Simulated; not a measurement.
A run for the program: R-B3LYP/def2-TZVPPD on C3H6O (SMILES CC(C)=O) with ghost functions, monomers drawn apart or pushed together. Files ending in .json are basis or fitting sets from the Basis Set Exchange.

Input:
```yaml
crystal:
  periodic: [false, false, false]
  atoms:
    - {symbol: C, position_ang: [0.64134222, -0.16128544, 6.15474849]}
    - {symbol: C, position_ang: [0.45174254, 0.13778901, 4.68444966]}
    - {symbol: C, position_ang: [0.51377407, 1.59354918, 4.28007613]}
    - {symbol: O, position_ang: [0.26037004, -0.74203237, 3.87690986]}
    - {symbol: H, position_ang: [1.63274863, 0.16797388, 6.47675513]}
    - {symbol: H, position_ang: [-0.08602409, 0.39362403, 6.75238743]}
    - {symbol: H, position_ang: [0.53339551, -1.22784478, 6.33644702]}
    - {symbol: H, position_ang: [0.41569935, 1.68966430, 3.20168769]}
    - {symbol: H, position_ang: [-0.28835419, 2.14983771, 4.77222217]}
    - {symbol: H, position_ang: [1.45556232, 2.03948412, 4.60912456]}
basis:
  gaussian:
    orbitals: def2-TZVPPD.json
    ghost_atoms:
      - {symbol: H, position_ang: [-0.34819692, -0.23171982, -0.37029810]}
      - {symbol: H, position_ang: [-0.25523136, -0.43205205, 0.34241316]}
hamiltonian:
  xc: {name: B3LYP}
scf: {lower_state_search: off}
```

Program output:

```
WARN dft: RAYON_NUM_THREADS=2 ignored (pool sized by the plan → 2); use --threads N
Functional definition: B3LYP
these checks for a lower state are left out or cut short: stability, starts, cluster_reference, orbital_swaps, neighbouring_geometries, increment
integrals: 0.17 GiB planned
1164 factors; their error is unknown
mean field: 1.80 GiB planned
mean field evaluation 1: about -5248.5813 eV, gradient 6.9e1 eV
mean field evaluation 2: about -5240.8336 eV, gradient 9.1e1 eV
mean field evaluation 4: about -5258.3469 eV, gradient 4.6e0 eV
mean field evaluation 8: about -5258.3907 eV, gradient 3.9e-2 eV
mean field evaluation 16: about -5258.3740 eV, gradient 2.5e-5 eV
mean field -5258.37402034 eV, -193.2416809935 hartree, gradient 2.1e-6 eV, S^2 0.000000; 0 other end points of the search recorded, 0 dependent functions left out
reference -5258.37429986 eV, -193.2416912657 hartree; 16, 16 occupied and 271, 271 virtual orbitals, 1164 factors
Total energy: -5258.37429986 eV, -193.2416912657 hartree
Checks for a lower state left out: stability, starts, cluster_reference, orbital_swaps, neighbouring_geometries, increment
```

Self-consistency was reached.

Cost: roughly 5 core-seconds.
